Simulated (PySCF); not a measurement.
# UHF/3-21G (max memory mb 1860, preoptimised minimum) run of doublet C5H10S+

We compute an optimisation with harmonic vibrations of doublet C5H10S+. Input form: a Python script.

The results are computed with PySCF 2.14.0.

### Step 1. Starting point

C5H10S+: 16 atoms, total charge +1, spin state doublet. SMILES of the parent species: `CC1CCCS1`. The shape was changed from the relaxed one by the stated rule. That shape belongs to the parent species and isn't relaxed for this state. The run starts from this shape.

Bond lengths: C1–C2 1.511 Å, C2–C3 1.531 Å, C3–C4 1.519 Å, C4–C5 1.529 Å, C2–S6 1.880 Å, C5–S6 1.833 Å, C1–H7 1.089 Å, C1–H8 1.088 Å, C1–H9 1.089 Å, C2–H10 1.077 Å, C3–H11 1.089 Å, C3–H12 1.113 Å, C4–H13 1.093 Å, C4–H14 1.093 Å, C5–H15 1.119 Å, C5–H16 1.086 Å. Some angles: C1–C2–C3 112.9°, C1–C2–S6 109.6°, C3–C2–S6 105.4°, C2–C3–C4 106.9°, C3–C4–C5 105.3°, C4–C5–S6 106.7°, C2–S6–C5 92.8°, C1–C2–H10 113.5°, C3–C2–H10 110.4°, S6–C2–H10 104.3°.

### Step 2. An optimisation with harmonic vibrations at UHF/3-21G (max memory mb 1860, preoptimised minimum)

Input file calc.py:

```python
from pyscf import gto, scf, symm
from pyscf.hessian import thermo
from pyscf.geomopt.geometric_solver import kernel as optimise

mol = gto.M(
    atom='''
C        1.478880       0.120874       1.575796
C        0.733388       0.508996       0.319672
C        0.354236      -0.695586      -0.545328
C       -0.827445      -0.271511      -1.399596
C       -1.844812       0.315065      -0.420238
S       -0.896835       1.325068       0.779728
H        2.443629      -0.335142       1.358178
H        0.899465      -0.546966       2.210641
H        1.744672       0.990423       2.175746
H        1.245174       1.250104      -0.271212
H        1.215439      -0.973472      -1.150858
H        0.055533      -1.556532       0.092958
H       -0.502647       0.503503      -2.098272
H       -1.237985      -1.125525      -1.944689
H       -2.387384      -0.484414       0.143782
H       -2.539959       0.983973      -0.919569
''',
    basis='3-21g',
    verbose=3,
    spin=1,
    max_memory=1860,
    charge=1,
)

mf = scf.UHF(mol)
mf.conv_tol = 1e-10
mf = mf.newton()
converged, mol_eq = optimise(mf, maxsteps=80)
print('converged:', converged)
print(mol_eq.tostring())

mf.reset(mol_eq)
mol = mol_eq
mf.kernel()
energy = mf.e_tot
print('E = %.10f Eh' % energy)
hess = mf.Hessian().kernel()
modes = thermo.harmonic_analysis(mol, hess)
thermo.dump_normal_mode(mol, modes)
symm.geom.TOLERANCE = 1e-3  # for the symmetry number
th = thermo.thermo(mf, modes['freq_au'], 298.15, 101325)
thermo.dump_thermo(mol, th)
```

Launch:

```
$ OMP_NUM_THREADS=1 python calc.py
```

What it wrote:

```text
maxiter                   80
----------------------------------------------------------
Custom engine selected.
Bonds will be generated from interatomic distances less than 1.20 times sum of covalent radii
48 internal coordinates being used (instead of 48 Cartesians)
Internal coordinate system (atoms numbered from 1):
Distance 1-2
Distance 1-7
Distance 1-8
Distance 1-9
Distance 2-3
Distance 2-6
Distance 2-10
Distance 3-4
Distance 3-11
Distance 3-12
Distance 4-5
Distance 4-13
Distance 4-14
Distance 5-6
Distance 5-15
Distance 5-16
Angle 2-1-7
Angle 2-1-8
Angle 2-1-9
Angle 7-1-8
Angle 7-1-9
Angle 8-1-9
Angle 1-2-3
Angle 1-2-6
Angle 1-2-10
Angle 3-2-6
Angle 3-2-10
Angle 6-2-10
Angle 2-3-4
Angle 2-3-11
Angle 2-3-12
Angle 4-3-11
Angle 4-3-12
Angle 11-3-12
Angle 3-4-5
Angle 3-4-13
Angle 3-4-14
Angle 5-4-13
Angle 5-4-14
Angle 13-4-14
Angle 4-5-6
Angle 4-5-15
Angle 4-5-16
Angle 6-5-15
Angle 6-5-16
Angle 15-5-16
Angle 2-6-5
Dihedral 7-1-2-3
Dihedral 7-1-2-6
Dihedral 7-1-2-10
Dihedral 8-1-2-3
Dihedral 8-1-2-6
Dihedral 8-1-2-10
Dihedral 9-1-2-3
Dihedral 9-1-2-6
Dihedral 9-1-2-10
Dihedral 1-2-3-4
Dihedral 1-2-3-11
Dihedral 1-2-3-12
Dihedral 6-2-3-4
Dihedral 6-2-3-11
Dihedral 6-2-3-12
Dihedral 10-2-3-4
Dihedral 10-2-3-11
Dihedral 10-2-3-12
Dihedral 1-2-6-5
Dihedral 3-2-6-5
Dihedral 10-2-6-5
Dihedral 2-3-4-5
Dihedral 2-3-4-13
Dihedral 2-3-4-14
Dihedral 11-3-4-5
Dihedral 11-3-4-13
Dihedral 11-3-4-14
[... 26 lines left out ...]
> Will converge when all 5 criteria are reached:
[... 18 lines left out ...]
converged SCF energy = -589.37796289856  <S^2> = 0.7610907  2S+1 = 2.0110601
[... 20 lines left out ...]
converged SCF energy = -589.385759728196  <S^2> = 0.76312548  2S+1 = 2.0130827
[... 41 lines left out ...]
converged SCF energy = -589.386819808615  <S^2> = 0.7656264  2S+1 = 2.0155658
[... 41 lines left out ...]
converged SCF energy = -589.386854260084  <S^2> = 0.76614166  2S+1 = 2.016077
[... 41 lines left out ...]
converged SCF energy = -589.386861959438  <S^2> = 0.76615741  2S+1 = 2.0160927
[... 41 lines left out ...]
converged SCF energy = -589.386863697828  <S^2> = 0.7661044  2S+1 = 2.0160401
[... 32 lines left out ...]
Converged! =D
[... 8 lines left out ...]
converged SCF energy = -589.386863810763  <S^2> = 0.76609727  2S+1 = 2.016033
[... 144 lines left out ...]
      15   H                 0.01 -0.01  0.00    0.03 -0.03  0.02    0.29 -0.32  0.21
Mode                                36                  37                  38
Irrep
Freq [cm^-1]                     3265.2516           3278.1836           3286.7793
Reduced mass [au]                   1.0888              1.0998              1.1018
Force const [Dyne/A]                6.8394              6.9637              7.0127
Char temp [K]                    4697.9700           4716.5764           4728.9437
Normal mode                   x     y     z       x     y     z       x     y     z
       0   C                -0.02 -0.01  0.02    0.06 -0.02 -0.05    0.01 -0.02 -0.02
       1   C                 0.03  0.05 -0.04    0.01  0.01 -0.01    0.01  0.02 -0.02
       2   C                -0.02 -0.00  0.02   -0.02 -0.01  0.02    0.04  0.01 -0.04
[... 12 lines of this table left out ...]
      15   H                -0.02  0.02 -0.01   -0.01  0.02 -0.01    0.04 -0.05  0.03
Mode                                39                  40                  41
Irrep
Freq [cm^-1]                     3298.6284           3302.8207           3341.8337
Reduced mass [au]                   1.1060              1.1028              1.1081
Force const [Dyne/A]                7.0904              7.0881              7.2909
Char temp [K]                    4745.9918           4752.0236           4808.1547
Normal mode                   x     y     z       x     y     z       x     y     z
       0   C                -0.01 -0.03 -0.00    0.03  0.07  0.00   -0.00 -0.00  0.00
       1   C                 0.00  0.00 -0.00    0.01  0.02 -0.01   -0.00 -0.00  0.00
       2   C                 0.02  0.01 -0.03    0.02  0.01 -0.02   -0.00 -0.00  0.00
[... 12 lines of this table left out ...]
      15   H                -0.10  0.11 -0.07   -0.04  0.04 -0.03   -0.50  0.52 -0.35
temperature 298.1500 [K]
pressure 101325.00 [Pa]
Rotational constants [GHz] 4.00053 2.68447 1.76089
Symmetry number 1
Zero-point energy (ZPE) 0.15113 [Eh]   396804.342 [J/mol]
                           tot       elec      trans        rot        vib
Entropy [J/mol/K]       339.085      5.763    166.451    113.941     52.930
Cv [J/mol/K]             99.502      0.000     12.472     12.472     74.558
Cp [J/mol/K]            107.816      0.000     20.786     12.472     74.558
Internal energy [J/mol]                      3718.434   3718.434 406421.056
Internal energy [Eh]   -589.22923  -589.38686
Enthalpy [J/mol]                             6197.391   3718.434 406421.056
Enthalpy [Eh]          -589.22829
Gibbs free energy [J/mol]                  -43429.936 -30253.093 390639.891
Gibbs free energy [Eh] -589.26680
```

It took 2.2 min on 1 thread of Intel Xeon Platinum 8375C at 2.90GHz (Ice Lake), shared host; peak memory 0.22 GiB.

### Step 3. Results

At UHF/3-21G (max memory mb 1860, preoptimised minimum):

| quantity | value |
| --- | --- |
| total energy | -589.38686 Eh |
| HOMO energy (highest over α and β) | -17.06 eV |
| LUMO energy (lowest over α and β) | -5.71 eV |
| ⟨S²⟩ | 0.766 |
| lowest harmonic wavenumber | 103 cm⁻¹ |
| highest harmonic wavenumber | 3342 cm⁻¹ |
| zero-point energy | 396.8 kJ/mol |
| ideal-gas entropy at 298.15 K (symmetry number 1 as used) | 81.0 cal/(mol K) |

**Reading.** At the final geometry: Bond lengths: C1–C2 1.526 Å, C2–C3 1.535 Å, C3–C4 1.538 Å, C4–C5 1.537 Å, C2–S6 1.963 Å, C5–S6 1.923 Å, C1–H7 1.085 Å, C1–H8 1.082 Å, C1–H9 1.081 Å, C2–H10 1.082 Å, C3–H11 1.083 Å, C3–H12 1.083 Å, C4–H13 1.082 Å, C4–H14 1.082 Å, C5–H15 1.081 Å, C5–H16 1.078 Å. Some angles: C1–C2–C3 116.4°, C1–C2–S6 109.4°, C3–C2–S6 103.4°, C2–C3–C4 109.0°, C3–C4–C5 107.7°, C4–C5–S6 105.2°, C2–S6–C5 92.8°, C1–C2–H10 112.4°, C3–C2–H10 112.1°, S6–C2–H10 101.7°. All 42 modes are real, so the shape is a minimum at this level. Mulliken charges run from -0.70 on C5 to +0.73 on S6; they depend strongly on the basis.
